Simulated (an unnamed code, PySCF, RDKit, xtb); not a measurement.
**Which structure has the formula C2H2FS+?**

Given the formula C2H2FS+ (charge +1) and nothing else, which arrangement of the atoms is the most stable in the gas at 600 K, and what are its properties?

The funnel: GFN2-xTB relaxations, single points with a density functional, relaxations at B3LYP/6-31G*, harmonic vibrations, and a last energy at a higher level. All values are calculated.

7 further runs of the same task are left out: 7 set aside as unsound or not needed.

## Step 1: Drawing up candidates

A program enumerates the bonding patterns with one Lewis structure each (two rings at most, one unusual centre or charged pair), with their diastereomers. O–O, O–halogen and N–halogen bonds and N–N–N chains are not drawn. That gives 25 candidates.

c088 F[S@@]1=[C+]C1; c098 F/[C+]=C\S; c113 C#C[SH+]F; c122 [CH+]=S=CF; c127 [CH2+]S#CF; c176 F/[C+]=C/S; c234 [CH+]=CSF; c301 F[CH+]C=S; c363 FC1=C[SH+]1; c375 F[C@@H]1[C+]=[SH]1; c396 [C+]#[SH]=CF; c464 C=C=[S+]F; c597 C#S(=[CH+])F; c600 [CH+]=[SH]#CF; c607 F[S+]1C=C1; c610 F[C@@H]1C=[S+]1; c628 FCC#[S+]; c668 [C+]#SCF; c746 FC1=[S+]C1; c748 [C+]#S(=C)F; c756 [CH2+]C(F)=S; c850 [CH+]=C(F)S; c901 FC#C[SH2+]; c919 FC=C=[SH+]; c929 F[S@@H]1[C+]=C1.

Candidates are built by distance geometry, with a force field where one applies, in up to four conformers (letters a to d). 16 starts with atoms placed at random are added, to find patterns that the rules miss.

## Step 2: First filter: tight binding

All 43 starts are relaxed the same way. One of them, c140 (atoms placed at random), in full:

Contents of start.xyz:

```xyz
6
c140
C      0.294240    -0.262110    -1.496910
C      1.818480     0.289330    -0.950320
F      1.003450    -1.458590    -0.365920
S      0.522630     0.092810     0.221950
H     -0.589070     0.245050     0.942100
H      1.455670     0.559770     1.103730
```

Run with:

```console
$ xtb start.xyz --gfn 2 --opt --chrg 1
```

The program printed (excerpt; [...] marks lines left out):

```text
* xtb version 6.7.1
[...]
          :  # basis functions                  24          :
[...]
          :  # electrons                        22          :
[...]
          :  Hamiltonian                  GFN2-xTB          :
[...]
          :  net charge                          1          :
          :  unpaired electrons                  0          :
[...]
   *** convergence criteria satisfied after 15 iterations ***
[...]
   *** GEOMETRY OPTIMIZATION CONVERGED AFTER 27 ITERATIONS ***
[...]
   *** convergence criteria satisfied after 3 iterations ***
[...]
         ::                     SUMMARY                     ::
         :::::::::::::::::::::::::::::::::::::::::::::::::::::
         :: total energy             -12.539266949950 Eh    ::
         :: gradient norm              0.001430223623 Eh/a0 ::
         :: HOMO-LUMO gap              2.225093855191 eV    ::
         ::.................................................::
         :: SCC energy               -12.693506676435 Eh    ::
         :: -> isotropic ES            0.145773009004 Eh    ::
         :: -> anisotropic ES         -0.002778830013 Eh    ::
         :: -> anisotropic XC         -0.001967626021 Eh    ::
         :: -> dispersion             -0.002431833938 Eh    ::
         :: repulsion energy           0.154239726485 Eh    ::
         :: add. restraining           0.000000000000 Eh    ::
         :: total charge               1.000000000000 e     ::
         :::::::::::::::::::::::::::::::::::::::::::::::::::::
[...]
        11        2.0000           -0.6957501             -18.9323 (HOMO)
        12                         -0.6139794             -16.7072 (LUMO)
[...]
     #   Z          covCN         q      C6AA      α(0)
     1   6 C        1.823    -0.038    32.181     9.166
     2   6 C        0.981     0.166    31.290     9.396
     3   9 F        0.787    -0.185    11.077     3.931
     4  16 S        3.468     0.678   116.440    18.162
     5   1 H        0.919     0.189     1.154     1.680
     6   1 H        0.919     0.189     1.156     1.682
[...]
     #   Z sym  total        # sym  WBO       # sym  WBO       # sym  WBO
 ---------------------------------------------------------------------------
     1   6 C    3.821 --     2 C    3.486     4 S    0.315
     2   6 C    3.739 --     1 C    3.486     4 S    0.131     3 F    0.112
     3   9 F    1.207 --     4 S    1.053     2 C    0.112
     4  16 S    3.370 --     3 F    1.053     6 H    0.936     5 H    0.936
                             1 C    0.315     2 C    0.131
     5   1 H    0.964 --     4 S    0.936
     6   1 H    0.964 --     4 S    0.936
 ---------------------------------------------------------------------------
[...]
molecular dipole:
                 x           y           z       tot (Debye)
 q only:        1.455       0.078      -0.304
   full:        1.477       0.211      -0.362       3.903
molecular quadrupole (traceless):
[...]
          | TOTAL ENERGY              -12.539266949950 Eh   |
          | GRADIENT NORM               0.001430223623 Eh/α |
          | HOMO-LUMO GAP               2.225093855191 eV   |
           -------------------------------------------------
[...]
```

## Step 3: Distinct minima at GFN2-xTB

43 of the 43 relaxations converged; 18 ended on a minimum already found. 25 distinct structures remain, the lowest 22 here:

```tsv
label	start	SMILES after	spin	energy (kcal/mol)	note
c314	random and drawn	FCC#[S+]	singlet	0.0	
c464a	drawn	C=C=[S+]F	singlet	3.2	
c597a	drawn and random	F[S+]1C=C1	singlet	9.4	bonds changed
c746a	drawn	FC1=[S+]C1	singlet	11.5	
c610a	drawn and random	F[C@@H]1C=[S+]1	singlet	15.6	
c157	random and drawn	FC=C=[SH+]	singlet	16.1	
c383	random and drawn	C#C[SH+]F	singlet	21.1	
c301b	drawn	F[CH+]C=S	singlet	22.8	
c301a	drawn	F[CH+]C=S	singlet	22.9	
c901a	drawn	FC#C[SH2+]	singlet	24.1	
c850a	drawn and random	FC1=C[SH+]1	singlet	26.9	bonds changed
c756a	drawn	[CH2+]C(F)=S	singlet	32.7	
c098a	drawn	F/[C+]=C\S	singlet	40.3	
c176a	drawn and random	F/[C+]=C/S	singlet	40.7	
c234b	drawn and random	[CH+]=CSF	singlet	43.7	
c234a	drawn	[CH+]=CSF	singlet	44.5	
c748a	drawn	[F][S]1[C][CH2]1 ‡	singlet	66.7	bonds changed
c535	random	[C]1[CH][S]1.[FH] ‡	singlet	73.6	fell apart
c924	random	[CH][C][F][SH] ‡	singlet	74.0	
c122a	drawn	[CH][S][CH][F] ‡	singlet	83.1	
c743	random	[C][CH][SH][F] ‡	singlet	88.0	
c668a	drawn	[C+]#SCF	singlet	88.4
```

‡ marks the bonded skeleton alone, with all bonds drawn single: no Lewis structure was assigned that passes a check against the bond lengths.

## Step 4: Screening with a density functional

A choice of the minima (the low ones first, few conformers of a pattern, up to a cap) and the lowest that fell apart get a single point at r2SCAN-D4/def2-SVP on the tight-binding geometry, and one at HF/STO-3G for comparison. The lowest singlets are also tried as triplets at the same geometry (label ending in t). The first, c314:

Contents of input.yaml:

```yaml
crystal:
  periodic: [false, false, false]
  atoms:
    - {symbol: C, position_ang: [-0.217090, -0.263026, -1.331557]}
    - {symbol: C, position_ang: [-0.458937, 0.786901, -0.391610]}
    - {symbol: F, position_ang: [-1.481946, 0.460635, 0.437369]}
    - {symbol: S, position_ang: [-0.044556, -1.416332, -2.271342]}
    - {symbol: H, position_ang: [0.438187, 0.973997, 0.229138]}
    - {symbol: H, position_ang: [-0.726879, 1.726175, -0.912428]}
basis:
  gaussian:
    orbitals: def2-SVP
total_charge: 1
hamiltonian:
  xc: {name: r2SCAN}
  dispersion: d4
scf:
  lower_state_search: off
```

Run with:

```console
$ dft run input.yaml --threads 1 --pin off --max-ram 2610MiB --events-out events.jsonl --progress --plain --runs-dir runs
```

The program printed (excerpt; [...] marks lines left out):

```text
Warning: RAYON_NUM_THREADS=1 ignored (pool sized by the plan → 1); use --threads N
Functional definition: r2SCAN
  name "r2SCAN"
[...]
785 factors; their error is unknown
[...]
mean field -15638.47499884 eV, -574.7033560684 hartree, gradient 3.3e-6 eV, S^2 0.000000; 0 other end points of the search recorded, 0 dependent functions left out
reference -15638.47500470 eV, -574.7033562838 hartree; 19, 19 occupied and 51, 51 virtual orbitals, 785 factors
Total energy: -15638.49516366 eV, -574.7040971117 hartree
Checks for a lower state left out: stability, starts, cluster_reference, orbital_swaps, neighbouring_geometries, increment
```

It took 3.3 s on 1 thread of AMD EPYC (Zen 3), shared host.

Relative energies in kcal/mol, each column from its lowest structure that stays in one piece:

```tsv
label	SMILES	spin	GFN2-xTB	HF/STO-3G	r2SCAN-D4/def2-SVP
c314	FCC#[S+]	singlet	0.0	0.0	0.0
c746a	FC1=[S+]C1	singlet	11.5	7.8	6.4
c610a	F[C@@H]1C=[S+]1	singlet	15.6	22.0	11.7
c157	FC=C=[SH+]	singlet	16.1	24.6	17.7
c301a	F[CH+]C=S	singlet	22.9	18.0	22.2
c301b	F[CH+]C=S	singlet	22.8	18.2	24.4
c464a	C=C=[S+]F	singlet	3.2	37.3	24.6
c597a	F[S+]1C=C1	singlet	9.4	53.6	26.5
c850a	FC1=C[SH+]1	singlet	26.9	36.7	26.6
c901a	FC#C[SH2+]	singlet	24.1	47.7	42.9
c383	C#C[SH+]F	singlet	21.1	70.6	57.3
c535	[C]1[CH][S]1.[FH] ‡	singlet	73.6	116.1	78.5
c746at	FC1=[S+]C1	triplet	–	–	84.1
c610at	F[C@@H]1C=[S+]1	triplet	–	–	84.8
c314t	FCC#[S+]	triplet	–	–	90.1
```

‡ marks the bonded skeleton alone, with all bonds drawn single: no Lewis structure was assigned that passes a check against the bond lengths.

## Step 5: Third filter: density-functional geometries

4 candidates are relaxed at B3LYP/6-31G* (chosen among the lowest in one piece). The first, c314:

input.yaml, as its differences from that of step 4:

```diff
@@ -11,8 +11,9 @@
   gaussian:
-    orbitals: def2-SVP
+    orbitals: 6-31G_st_-spherical.json
 total_charge: 1
 hamiltonian:
-  xc: {name: r2SCAN}
-  dispersion: d4
+  xc: {name: B3LYP}
 scf:
-  lower_state_search: off
+  lower_state_search: "off"
+relax:
+  f_tol: 0.003
```

The basis set 6-31G* is read from a file made from the Basis Set Exchange's data (not shown).

Run with:

```console
$ dft run input.yaml --threads 1 --pin off --max-ram 2610MiB --events-out events.jsonl --progress --plain --runs-dir runs
```

The program printed (excerpt; [...] marks lines left out):

```text
Warning: RAYON_NUM_THREADS=1 ignored (pool sized by the plan → 1); use --threads N
[...]
Functional definition: B3LYP
  name "B3LYP"
[...]
705 factors; integrals over basis functions are off by at most 3.1e-4 eV
[...]
mean field -15648.49928264 eV, -575.0717417034 hartree, gradient 5.1e-6 eV, S^2 0.000000; 0 other end points of the search recorded, 0 dependent functions left out
[...]
reference -15648.49945034 eV, -575.0717478662 hartree; 19, 19 occupied and 45, 45 virtual orbitals, 705 factors
relax step   1: F+E_penalty+E_count = -15648.49928264 eV  Δ(F+E_penalty+E_count) = +0.000e0 eV  max|allowed force component| = 1.424e0 eV/Å  Δτ_max = 0.0000 Å  (15 SCF iters, accepted)
[...]
relax step   7: F+E_penalty+E_count = -15648.55316770 eV  Δ(F+E_penalty+E_count) = -4.340e-5 eV  max|allowed force component| = 6.385e-3 eV/Å  Δτ_max = 0.0008 Å  (15 SCF iters, accepted)
[...]
relax step   8: F+E_penalty+E_count = -15648.55316918 eV  Δ(F+E_penalty+E_count) = -1.479e-6 eV  max|allowed force component| = 4.002e-4 eV/Å  Δτ_max = 0.0002 Å  (12 SCF iters, accepted)
Total energy: -15648.55333664 eV, -575.0737281510 hartree
Atom 0 at    -0.233095    -0.277385    -1.325564 Å, force    -0.000066    -0.000227    -0.000062 eV/Å
Atom 1 at    -0.471397     0.810343    -0.363888 Å, force     0.000400     0.000237    -0.000308 eV/Å
Atom 2 at    -1.501033     0.441819     0.444533 Å, force    -0.000173    -0.000026     0.000204 eV/Å
Atom 3 at    -0.033302    -1.410491    -2.277865 Å, force     0.000032     0.000078     0.000015 eV/Å
Atom 4 at     0.455016     0.976324     0.210157 Å, force    -0.000157    -0.000014     0.000041 eV/Å
Atom 5 at    -0.707411     1.727739    -0.927802 Å, force    -0.000036    -0.000049     0.000111 eV/Å
Dipole moment:     0.478827     0.002284    -0.487611 e Å
Checks for a lower state left out: stability, starts, cluster_reference, orbital_swaps, neighbouring_geometries, increment
```

It took 37 s on 1 thread of AMD EPYC (Zen 3), shared host.

Energy change by step (eV): 0.0000, -0.0427, -0.0534, -0.0537, -0.0538, -0.0538, -0.0539, -0.0539.

After the run. Bond lengths: C1–C2 1.471 Å, C2–F3 1.360 Å, C1–S4 1.494 Å, C2–H5 1.102 Å, C2–H6 1.102 Å. Angles: C1–C2–F3 108.1°, C2–C1–S4 177.8°, C1–C2–H5 108.4°, C1–C2–H6 108.4°, F3–C2–H5 111.6°, F3–C2–H6 111.6°, H5–C2–H6 108.7°.

## Step 6: Ranking at B3LYP/6-31G*

```tsv
label	spin	r2SCAN-D4/def2-SVP (kcal/mol)	B3LYP/6-31G*, relaxed (kcal/mol)	time
c314	singlet	0.0	0.0	37 s
c746a	singlet	6.4	8.5	43 s
c610a	singlet	11.7	13.2	50 s
c157	singlet	17.7	20.4	60 s
```

c314: Bond lengths: C1–C2 1.471 Å, C2–F3 1.360 Å, C1–S4 1.494 Å, C2–H5 1.102 Å, C2–H6 1.102 Å. Angles: C1–C2–F3 108.1°, C2–C1–S4 177.8°, C1–C2–H5 108.4°, C1–C2–H6 108.4°, F3–C2–H5 111.6°, F3–C2–H6 111.6°, H5–C2–H6 108.7°.

c746a: Bond lengths: C1–C2 1.438 Å, C1–F3 1.268 Å, C1–S4 1.624 Å, C2–H5 1.091 Å, C2–H6 1.091 Å. Angles: C2–C1–F3 140.0°, C2–C1–S4 80.3°, F3–C1–S4 139.7°, C1–C2–H5 119.9°, C1–C2–H6 119.9°, H5–C2–H6 117.5°. A long bond or contact: C2–S4 1.980 Å.

c610a: Bond lengths: C1–C2 1.447 Å, C1–F3 1.308 Å, C2–S4 1.620 Å, C1–H5 1.089 Å, C2–H6 1.089 Å. Angles: C1–C2–S4 80.8°, C2–C1–F3 118.7°, C1–C2–H6 140.8°, S4–C2–H6 138.0°, C2–C1–H5 124.0°, F3–C1–H5 115.3°. A long bond or contact: C1–S4 1.991 Å.

c157: Bond lengths: C1–C2 1.320 Å, C2–F3 1.305 Å, C1–S4 1.590 Å, S4–H5 1.368 Å, C2–H6 1.092 Å. Angles: C1–C2–F3 122.7°, C2–C1–S4 171.2°, C1–C2–H6 120.6°, F3–C2–H6 116.7°, C1–S4–H5 100.1°.

## Step 7: Harmonic analysis of the finalists

The lowest few in one piece go on as finalists (c157 drops out). Harmonic vibrations at B3LYP/6-31G* test each finalist and give the zero-point energy and the thermal terms. The first, c314:

Contents of input.yaml:

```yaml
crystal:
  periodic: [false, false, false]
  atoms:
    - {symbol: C, position_ang: [-0.233095, -0.277385, -1.325564]}
    - {symbol: C, position_ang: [-0.471397, 0.810343, -0.363888]}
    - {symbol: F, position_ang: [-1.501033, 0.441819, 0.444533]}
    - {symbol: S, position_ang: [-0.033302, -1.410491, -2.277865]}
    - {symbol: H, position_ang: [0.455016, 0.976324, 0.210157]}
    - {symbol: H, position_ang: [-0.707411, 1.727739, -0.927802]}
basis:
  gaussian:
    orbitals: 6-31G_st_-spherical.json
total_charge: 1
hamiltonian:
  xc: {name: B3LYP}
scf:
  lower_state_search: off
phonons: {}
```

The basis set 6-31G* is read from a file made from the Basis Set Exchange's data (not shown).

Run with:

```console
$ dft run input.yaml --threads 1 --pin off --max-ram 2610MiB --events-out events.jsonl --progress --plain --runs-dir runs
```

The program printed (excerpt; [...] marks lines left out):

```text
Warning: RAYON_NUM_THREADS=1 ignored (pool sized by the plan → 1); use --threads N
Functional definition: B3LYP
  name "B3LYP"
[...]
703 factors; integrals over basis functions are off by at most 3.3e-4 eV
[...]
mean field -15648.55316907 eV, -575.0737219930 hartree, gradient 3.3e-6 eV, S^2 0.000000; 0 other end points of the search recorded, 0 dependent functions left out
[...]
reference -15648.55333651 eV, -575.0737281463 hartree; 19, 19 occupied and 45, 45 virtual orbitals, 703 factors
[...]
703 factors; integrals over basis functions are off by at most 3.3e-4 eV
mean field -15648.55305628 eV, -575.0737178481 hartree, gradient 2.5e-6 eV, S^2 0.000000; 0 other end points of the search recorded, 0 dependent functions left out
[...]
reference -15648.55322372 eV, -575.0737240012 hartree; 19, 19 occupied and 45, 45 virtual orbitals, 703 factors
[...]
703 factors; integrals over basis functions are off by at most 3.3e-4 eV
[...]
reference -15648.55329518 eV, -575.0737266275 hartree; 19, 19 occupied and 45, 45 virtual orbitals, 703 factors
Total energy: -15648.55333651 eV, -575.0737281463 hartree
Atom 0 at    -0.233095    -0.277385    -1.325564 Å, force    -0.000075    -0.000203    -0.000058 eV/Å
Atom 1 at    -0.471397     0.810343    -0.363888 Å, force     0.000431     0.000203    -0.000306 eV/Å
Atom 2 at    -1.501033     0.441819     0.444533 Å, force    -0.000198    -0.000014     0.000194 eV/Å
Atom 3 at    -0.033302    -1.410491    -2.277865 Å, force     0.000033     0.000071     0.000013 eV/Å
Atom 4 at     0.455016     0.976324     0.210157 Å, force    -0.000138    -0.000001     0.000037 eV/Å
Atom 5 at    -0.707411     1.727739    -0.927802 Å, force    -0.000053    -0.000056     0.000120 eV/Å
Dipole moment:     0.478826     0.002284    -0.487612 e Å
Vibrations: 162.77 317.17 528.97 755.82 975.62 1125.77 1235.49 1377.02 1441.92 1636.73 3016.65 3060.26 cm⁻¹, zero-point energy 0.969196 eV
Checks for a lower state left out: stability, starts, cluster_reference, orbital_swaps, neighbouring_geometries, increment
```

Wall time 87 s (1 thread of AMD EPYC (Zen 3), shared host).

## Step 8: Thermal terms of the finalists

At 600 K and 1 atm, ideal gas, rigid rotor and harmonic oscillator:

```tsv
label	SMILES	spin	point group	lowest mode (cm⁻¹)	zero-point (kcal/mol)	G − E (kcal/mol)
c314	FCC#[S+]	singlet	Cs	163	22.4	-17.5
c746a	FC1=[S+]C1	singlet	Cs	386	22.4	-16.6
c610a	F[C@@H]1C=[S+]1	singlet	C1	236	22.0	-18.1
```

Chiral structures get −RT ln 2 for their mirror image.

## Step 9: The final energy

Each finalist gets a single point at CCSD(T)/def2-TZVPP.

c314, CCSD(T)/def2-TZVPP:

input.yaml, as its differences from that of step 7:

```diff
@@ -11,8 +11,6 @@
   gaussian:
-    orbitals: 6-31G_st_-spherical.json
+    orbitals: def2-TZVPP
+correlation:
+  method: ccsd_t
+  frozen_orbitals: {H: 0, S: 5, F: 1, C: 1}
 total_charge: 1
-hamiltonian:
-  xc: {name: B3LYP}
-scf:
-  lower_state_search: off
-phonons: {}
```

Run with:

```console
$ dft run input.yaml --threads 1 --pin off --max-ram 2610MiB --events-out events.jsonl --progress --plain --runs-dir runs
```

The program printed (excerpt; [...] marks lines left out):

```text
Warning: RAYON_NUM_THREADS=1 ignored (pool sized by the plan → 1); use --threads N
Functional definition: HF
  name "HF"
[...]
990 factors; integrals over basis functions are off by at most 1.0e-3 eV
[...]
mean field -15608.79288541 eV, -573.6125585190 hartree, gradient 2.9e-6 eV, S^2 0.000000; 0 other end points of the search recorded, 0 dependent functions left out; unrestricted orbitals would lower it
8 core orbitals not correlated: weight in the atoms' cores, before any rotation towards them, 1.000 or more for the frozen orbitals, at most 0.000 for the correlated occupied ones
reference -15608.79288541 eV, -573.6125585190 hartree; 11, 11 occupied and 144, 144 virtual orbitals, 990 factors
second order -19.57892748 eV of doubles, -0.00000000 eV of singles
cycle   1  -19.38557068 eV  change    1.9e-1 eV  update   1.2e-1
[...]
cycle  12  -20.09712925 eV  change   -9.8e-6 eV  update   4.5e-6
perturbative correction -0.95956284 eV, -0.0352632840 hartree
Total energy: -15629.84957750 eV, -574.3863776807 hartree
```

Run time: 50 s. Hardware: 1 thread of AMD EPYC (Zen 3), shared host; peak memory 0.91 GiB.

## Step 10: c746a at CCSD(T)/def2-TZVPP

Contents of input.yaml:

```yaml
crystal:
  periodic: [false, false, false]
  atoms:
    - symbol: C
      position_ang: [0.465233, -0.322478, -0.118092]
    - symbol: C
      position_ang: [1.263137, 0.629386, 0.605897]
    - symbol: F
      position_ang: [-0.479575, -0.354627, -0.963805]
    - symbol: S
      position_ang: [1.412704, -1.341563, 0.718857]
    - symbol: H
      position_ang: [2.108310, 1.114396, 0.116050]
    - symbol: H
      position_ang: [0.864890, 1.099718, 1.505724]
basis:
  gaussian:
    orbitals: def2-TZVPP
total_charge: 1
correlation:
  method: ccsd_t
  frozen_orbitals: {H: 0, S: 5, F: 1, C: 1}
```

Run with:

```console
$ dft run input.yaml --threads 1 --pin off --max-ram 2610MiB --events-out events.jsonl --progress --plain --runs-dir runs
```

The program printed (excerpt; [...] marks lines left out):

```text
Warning: RAYON_NUM_THREADS=1 ignored (pool sized by the plan → 1); use --threads N
Functional definition: HF
  name "HF"
[...]
997 factors; integrals over basis functions are off by at most 6.6e-4 eV
[...]
mean field -15608.10291480 eV, -573.5872025668 hartree, gradient 2.2e-6 eV, S^2 0.000000; 0 other end points of the search recorded, 0 dependent functions left out
8 core orbitals not correlated: weight in the atoms' cores, before any rotation towards them, 1.000 or more for the frozen orbitals, at most 0.000 for the correlated occupied ones
reference -15608.10291480 eV, -573.5872025668 hartree; 11, 11 occupied and 144, 144 virtual orbitals, 997 factors
second order -19.66639640 eV of doubles, -0.00000000 eV of singles
cycle   1  -19.48643695 eV  change    1.8e-1 eV  update   1.3e-1
[...]
cycle  11  -20.18942856 eV  change   -1.9e-6 eV  update   1.1e-5
perturbative correction -1.00123770 eV, -0.0367948067 hartree
Total energy: -15629.29358106 eV, -574.3659451883 hartree
```

Run time: 1.7 min. Hardware: 1 thread of AMD EPYC (Zen 3), shared host; peak memory 1.3 GiB.

For c314, c610a the log finds that unrestricted Hartree-Fock orbitals lie lower, a sign to watch the closed-shell reference there.

## Step 11: Putting it together

Energies in kcal/mol from c314; G adds the thermal terms to the CCSD(T)/def2-TZVPP energy. The columns left of the relaxed level are at the tight-binding geometries.

```tsv
label	SMILES	spin	GFN2-xTB	HF/STO-3G	r2SCAN-D4/def2-SVP	B3LYP/6-31G*	HF/def2-TZVPP	MP2/def2-TZVPP	CCSD(T)/def2-TZVPP	G	share at equilibrium	T1
c314	FCC#[S+]	singlet	0.0	0.0	0.0	0.0	0.0	0.0	0.0	0.0	100.0 %	0.015
c746a	FC1=[S+]C1	singlet	11.5	7.8	6.4	8.5	15.9	13.9	12.8	13.8	< 0.1 %	0.020
c610a	F[C@@H]1C=[S+]1	singlet	15.6	22.0	11.7	13.2	19.1	16.4	15.2	14.7	< 0.1 %	0.019
```

Lowest found: c314, `FCC#[S+]`, a singlet of point group Cs. Bond lengths: C1–C2 1.471 Å, C2–F3 1.360 Å, C1–S4 1.494 Å, C2–H5 1.102 Å, C2–H6 1.102 Å. Angles: C1–C2–F3 108.1°, C2–C1–S4 177.8°, C1–C2–H5 108.4°, C1–C2–H6 108.4°, F3–C2–H5 111.6°, F3–C2–H6 111.6°, H5–C2–H6 108.7°.

```xyz
6

C    -0.2331   -0.2774   -1.3256
C    -0.4714    0.8103   -0.3639
F    -1.5010    0.4418    0.4445
S    -0.0333   -1.4105   -2.2779
H     0.4550    0.9763    0.2102
H    -0.7074    1.7277   -0.9278
```

[end of part 1 of 2]
